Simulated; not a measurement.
The input, for the program:

```yaml
crystal:
  periodic: [false, false, false]
  atoms:
    - {symbol: N, position_ang: [-0.015433, -0.009008, -1.927260]}
    - {symbol: Ga, position_ang: [-0.016266, -0.025151, -0.102013]}
    - {symbol: P, position_ang: [0.031698, 0.034159, 2.029273]}
basis:
  gaussian: {orbitals: cc-pVDZ}
magnetization: {spin_polarized: false, initial_magnetization: 3}
correlation: {method: fic_mrcisd_q, electrons: valence, active_space: {window: {electrons: 5, orbitals: 5}, states: [{multiplicity: 4, weights: [-1, 1]}]}}
accuracy: high
scf: {lower_state_search: off}
```

```sh
$ dft run in.yaml --threads 1 --pin off --events-out ev --progress --plain --max-ram 2393MiB
```

Q: What does the program do with this input?

A: Refused. The input was made wrong on purpose (impossible set of states or weights), so the run isn't a sound calculation of what was asked.
```
Error: set 0 asks for 2 states and needs as many positive weights; it has [-1.0, 1.0]
```

The run behind this (3 atoms in its input) lasted 0.06 s of wall time on one thread of AMD EPYC 7R43. The host was shared, so the time is rough. The program was a development build.
